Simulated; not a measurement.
Rock-salt CsF, relaxed (plane waves) with several semilocal functionals. Each gives its own volume and its own bulk modulus:

| level | V0 (Å³/atom) | bulk modulus (GPa) | ln V0 | ln B0 |
|---|---|---|---|---|
| LDA | 24.534 | 33.8 | 3.2001 | 3.5205 |
| PBEsol | 26.408 | 25.5 | 3.2737 | 3.2387 |
| r²SCAN | 27.161 | 25.8 | 3.3018 | 3.2504 |
| PBE | 28.624 | 20.8 | 3.3542 | 3.0350 |

### Question
Fit a straight line to ln B0 against ln V0. What does it predict for PBE-D3(BJ), whose volume is 27.660 Å³/atom?

### Answer
With x = ln V0 and y = ln B0: means 3.28245 and 3.26115; Σ(Δx Δy) = -0.0376, Σ(Δx²) = 0.0124, so the slope is -3.04. At x = 3.3200 the line gives y = 3.26115 + (-3.04) × (3.3200 − 3.28245) = 3.1470, or 23.3 GPa. The run with PBE-D3(BJ) gives 23.0 GPa, -1.3 % from the line. The rows used scatter about it by up to 4.9 %, while the largest value lies 62 % above the smallest. For comparison, PBE's own equation of state has B′ = 5.1, the slope −d ln B/d ln V at a fixed functional.

The program's density-functional and Hartree–Fock values are scalar-relativistic unless marked +SOC, with PAW data made under PBE.

The program is a code for electronic structure.
